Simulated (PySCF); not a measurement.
Match the calculated data to a structure.

All candidates are C3H8S.

- Dipole: 1.84 D [PBE0/pcSseg-1]
- 1H NMR: chemical shifts (computed TMS as zero) by class: 2.52 (1 H), 1.42 (6 H), 1.37 (1 H) ppm [GIAO PBE0/pcSseg-1]
- NMR, other nuclei: isotropic shieldings of nuclei other than C and H, by class: 501 (1 S) ppm [GIAO PBE0/pcSseg-1]
- Rotational structure: rotational constants A, B, C: 7.923, 4.469, 3.201 GHz [GFN2-xTB]
- 13C NMR: chemical shifts (computed TMS as zero) by class: 39.2 (1 C), 31.9 (2 C) ppm [GIAO PBE0/pcSseg-1]

Electronic properties: PySCF, gas phase, density fitting. Levels stand in brackets. The structure is a single GFN2-xTB conformer in the gas phase; no vibrational or solvent corrections. Each NMR value is the plain mean over a class of atoms that symmetry, rotation or inversion makes alike.

Problem. Which candidate is it?
A. `CCCS`
B. `CCSC`
C. `CC(C)S`

Solution. C. It is `CC(C)S`. Numbering: `[CH3:1][CH:2]([CH3:3])[SH:4]`. Its formula, C3H8S, gives 0 degrees of unsaturation, so no ring and no π bond. 3 carbons fall into 2 classes; from least to most shielded: sp3 carbon bound to sulfur [C2] (39.2 ppm), methyl carbon [C1/C3] (31.9 ppm, 2 C). Hydrogen classes from least to most shielded: 1 H on an sp3 carbon bound to sulfur, C2 (2.52 ppm), 6 H on 2 methyl carbons, C1/C3 (1.42 ppm, a mean of values up to 0.9 ppm apart in this geometry), 1 H on a thiol sulfur, S4 (1.37 ppm). The other shieldings belong to: 501 ppm, thiol sulfur [S4]. The optimised geometry has point group Cs and is an asymmetric top.

The others, at the same levels:
- `CCSC` (ethyl methyl sulfide) fails: it has 3 carbon classes against 2; its computed 13C shifts are 35.4 (1 C), 19.4 (1 C), 16.7 (1 C) ppm, 1H shifts are 2.37 (2 H), 2.06 (3 H), 1.28 (3 H) ppm and rotational constant A is 9.752 GHz (against 7.923 GHz).
- `CCCS` (1-propanethiol) fails: it has 3 carbon classes against 2; its computed 13C shifts are 35.6 (1 C), 33.7 (1 C), 16.6 (1 C) ppm, 1H shifts are 2.30 (2 H), 1.54 (2 H), 1.40 (1 H), 1.01 (3 H) ppm and rotational constant A is 23.844 GHz (against 7.923 GHz).

Each candidate is one conformer, not necessarily the lowest. The conformers computed, where there is a choice (atom-mapped SMILES and torsion angles):
- `[CH3:1][CH:2]([CH3:3])[SH:4]`: H–S4–C2–C1 -62°
- `[CH3:1][CH2:2][S:3][CH3:4]`: C1–C2–S3–C4 -74°
- `[CH3:1][CH2:2][CH2:3][SH:4]`: C1–C2–C3–S4 -179°, H–S4–C3–C2 -61°

Cost: 5 timed runs behind this (inputs of 12 atoms) needed 7.1 to 16 s of wall time each (median 12 s), on one thread (processor not recorded).
